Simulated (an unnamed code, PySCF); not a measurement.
Molecule: dimethoxy(dimethyl)silane, C4H12O2Si, net charge 0, singlet state. 
Geometry from a B3LYP-D3(BJ)/def2-TZVP (unnamed code) optimisation:
```xyz
19

Si    -0.0916    -0.3569     0.0145
C     -0.0413    -0.4872     1.8791
C     -1.1640    -1.6759    -0.7389
O      1.4022    -0.5355    -0.6387
C      2.4892     0.3459    -0.4161
O     -0.6013     1.1553    -0.4125
C     -1.7757     1.7874     0.0526
H      0.5826     0.2949     2.3175
H     -1.0397    -0.3954     2.3137
H      0.3639    -1.4534     2.1876
H     -0.8018    -2.6720    -0.4769
H     -2.1955    -1.5938    -0.3878
H     -1.1678    -1.5914    -1.8270
H      3.3269     0.0131    -1.0292
H      2.2302     1.3702    -0.6961
H      2.8022     0.3356     0.6331
H     -1.8340     2.7784    -0.3986
H     -2.6739     1.2280    -0.2305
H     -1.7677     1.9036     1.1414
```


Quantity: enthalpy of formation at 298 K (from the atomisation energy, B3LYP-D3(BJ)/def2-TZVP harmonic zero-point and thermal terms from the unnamed code, and the atoms' enthalpies of formation in the G2/97 table, which holds older values for B and Si; no spin-orbit terms, and no core term in the frozen-core levels), in kcal/mol. Cores are frozen in the correlated levels unless marked. UHF or UKS for open shells. No spin-orbit coupling. Non-relativistic. The coupled-cluster limit lacks core correlation, which all-electron functionals hold. CBS(X,Y): correlation extrapolated as X^-3; Hartree-Fock from the larger set. The bracket is a focal-point correction in the basis named.

```
level                                                                 program  enthalpy of formation at 298 K (kcal/mol)  minus last row
-------------------------------------------------------------  --------------  -----------------------------------------  --------------
SVWN5/def2-TZVPD                                                      unnamed                                     -401.5          -231.0
revPBE-D3(BJ)/def2-TZVPD                                      unnamed + dftd3                                     -141.1            29.4
B97M-V/def2-TZVPD                                                     unnamed                                     -163.3             7.2
B3LYP-D4/def2-TZVPD                                           unnamed + dftd4                                     -163.0             7.5
PBE0/def2-TZVPD                                                       unnamed                                     -154.3            16.2
TPSSh-D3(BJ)/def2-TZVPD                                         PySCF + dftd3                                     -170.3             0.2
TPSSh-D4/def2-TZVPD                                             PySCF + dftd4                                     -170.9            -0.4
M06-2X/def2-TZVPD                                                       PySCF                                     -167.1             3.4
CAM-B3LYP-D3(BJ)/def2-TZVPD                                   unnamed + dftd3                                     -172.3            -1.8
CAM-B3LYP/def2-TZVPD                                                  unnamed                                     -164.3             6.2
wB97X/def2-TZVPD                                                      unnamed                                     -160.6             9.9
B2GP-PLYP/def2-TZVPD                                                  unnamed                                     -137.8            32.7
MP2/6-31G*                                                            unnamed                                      -21.5           149.0
CCSD/6-31G                                                            unnamed                                      136.8           307.3
RI-MP2/CBS(cc-pV(T+d)Z,cc-pV(Q+d)Z)+[CCSD(T)-MP2]/cc-pV(D+d)Z         unnamed                                     -170.5             0.0
```
